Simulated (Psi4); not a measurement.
# UPBE/6-31G(d) (spherical functions, sweep point 7) run of NH2 (SMILES [NH2])

What is the vertical electron affinity of NH2 at UPBE/6-31G* (spherical functions, sweep point 7)? 

The calculation is run with Psi4 1.11.

### 1 The structure to begin with

NH2: 3 atoms, total charge 0, spin state doublet. As SMILES, `[NH2]`. Geometry: relaxed at GFN2-xTB.

Bond lengths: N1–H2 1.014 Å, N1–H3 1.014 Å. Angles: H2–N1–H3 110.0°.

### 2 The energy at UPBE/6-31G(d) (spherical functions, sweep point 7)

Input file job.in:

```
memory 1600 mb

molecule {
  0 2
  N      0.58048607    -0.34432700     0.28618012
  H      0.29400359     1.55006675     0.33030523
  H     -0.87448966    -1.20572086    -0.61646646
  units au
  symmetry c1
}

set basis 6-31G*
set reference uks
set puream true
set scf_type pk
set dft_radial_points 150
set dft_spherical_points 974
set maxiter 100

energy('pbe')
print_variables()
```

Command:

```
$ psi4 job.in job.out -n 1
```

job.out:

```text
[...]
  Running in c1 symmetry.
[...]
  Nuclear repulsion =    7.623248643408305
[...]
  Multiplicity = 2
[...]
  Nalpha       = 5
  Nbeta        = 4
[...]
    Number of basis functions: 18
[...]
   @UKS iter   1:   -55.67267990852651   -2.21804e-01   2.79076e-02 ADIIS/DIIS
[...]
   @UKS iter   8:   -55.79281472481673   -2.78575e-10   1.42067e-07 DIIS
[...]
   @S^2 Observed:                7.524087174E-01
[...]
    Orbital Energies [Eh]
    ---------------------
    Alpha Occupied:
       1A    -14.010093     2A     -0.770303     3A     -0.432179
       4A     -0.253392     5A     -0.250844
    Alpha Virtual:
       6A      0.061161     7A      0.134587     8A      0.612264
       9A      0.664823    10A      0.673299    11A      0.750977
      12A      0.850017    13A      1.037077    14A      1.572477
      15A      1.611969    16A      1.614262    17A      2.040726
      18A      2.315629
    Beta Occupied:
[...]
  @UKS Final Energy:   -55.79281472481673
   => Energetics <=
    Nuclear Repulsion Energy =              7.6232486434083047
    One-Electron Energy =                 -90.3553492336907880
    Two-Electron Energy =                  34.4794838824866972
    DFT Exchange-Correlation Energy =      -7.5401980170209422
    Empirical Dispersion Energy =           0.0000000000000000
    VV10 Nonlocal Energy =                  0.0000000000000000
    Total Energy =                        -55.7928147248167292
[...]
 Multipole Moments:
 ------------------------------------------------------------------------------------
     Multipole            Electronic (a.u.)      Nuclear  (a.u.)        Total (a.u.)
 ------------------------------------------------------------------------------------
 L = 1.  Multiply by 2.5417464519 to convert [e a0] to [Debye]
 Dipole X            :          0.1738009           -0.8411302           -0.6673293
 Dipole Y            :         -0.0928959            0.4500467            0.3571508
 Dipole Z            :          0.0000000            0.0000000            0.0000000
 Magnitude           :                                                    0.7568917
[...]
```

Wall time 5.4 s (1 thread of Intel Xeon 6975P-C (Granite Rapids), shared host); peak memory 0.46 GiB.

### 3 The singlet anion, same level

Input file h2n.dat:

```
memory 1600 mb

molecule {
  -1 1
  N      0.58048607    -0.34432700     0.28618012
  H      0.29400359     1.55006675     0.33030523
  H     -0.87448966    -1.20572086    -0.61646646
  units bohr
  symmetry c1
}

set {
  basis 6-31G*
  puream true
  scf_type pk
  dft_radial_points 150
  dft_spherical_points 974
}

e_tot, wfn = energy('pbe', return_wfn=True)
```

Command:

```
$ psi4 -i h2n.dat -o h2n.out -n 1
```

h2n.out:

```text
[...]
  Running in c1 symmetry.
[...]
  Nuclear repulsion =    7.623248643408305
[...]
  Multiplicity = 1
[...]
  Nalpha       = 5
  Nbeta        = 5
[...]
    Number of basis functions: 18
[...]
   @RKS iter   1:   -55.30460960273990    1.46266e-01   5.49932e-02 DIIS/ADIIS
[...]
   @RKS iter   8:   -55.75571580515249   -2.79968e-09   2.00736e-07 DIIS
[...]
    Orbital Energies [Eh]
    ---------------------
    Doubly Occupied:
       1A    -13.555552     2A     -0.336157     3A     -0.038551
       4A      0.153326     5A      0.220247
[...]
  @RKS Final Energy:   -55.75571580515249
   => Energetics <=
    Nuclear Repulsion Energy =              7.6232486434083047
    One-Electron Energy =                 -94.0389750268593332
    Two-Electron Energy =                  38.5071288487662002
    DFT Exchange-Correlation Energy =      -7.8471182704676608
    Empirical Dispersion Energy =           0.0000000000000000
    VV10 Nonlocal Energy =                  0.0000000000000000
    Total Energy =                        -55.7557158051524908
[...]
 Multipole Moments:
 ------------------------------------------------------------------------------------
     Multipole            Electronic (a.u.)      Nuclear  (a.u.)        Total (a.u.)
 ------------------------------------------------------------------------------------
 L = 1.  Multiply by 2.5417464519 to convert [e a0] to [Debye]
 Dipole X            :          0.3830917           -0.8411302           -0.4580385
 Dipole Y            :         -0.2047997            0.4500467            0.2452470
 Dipole Z            :          0.0000000            0.0000000            0.0000000
 Magnitude           :                                                    0.5195627
[...]
```

Wall time 4.2 s (1 thread of Intel Xeon 6975P-C (Granite Rapids), shared host); peak memory 0.47 GiB.

### 4 What came out

Level: UPBE/6-31G* (spherical functions, sweep point 7).

| quantity | value |
| --- | --- |
| doublet NH2: total energy | -55.79281 Eh |
| doublet NH2: dipole moment | 1.92 D |
| doublet NH2: HOMO energy (highest over α and β) | -6.22 eV |
| doublet NH2: LUMO energy (lowest over α and β) | -3.76 eV |
| doublet NH2: ⟨S²⟩ | 0.752 |
| singlet anion: total energy | -55.75572 Eh |
| singlet anion: HOMO energy | 5.99 eV |
| singlet anion: LUMO energy | 9.94 eV |
| singlet anion: HOMO–LUMO gap (to an unbound level, set by the basis) | 3.95 eV |
| vertical electron affinity (to the singlet anion) | -1.010 eV |

The anion lies 1.01 eV (23 kcal/mol) above the neutral: the electron isn't bound at this level, and such a value depends on the basis. Without diffuse functions anions come out too high. The HOMO (singlet anion) lies at positive energy, 5.99 eV, as semi-local functionals often give for anions; only total energies tell whether the electron is bound.
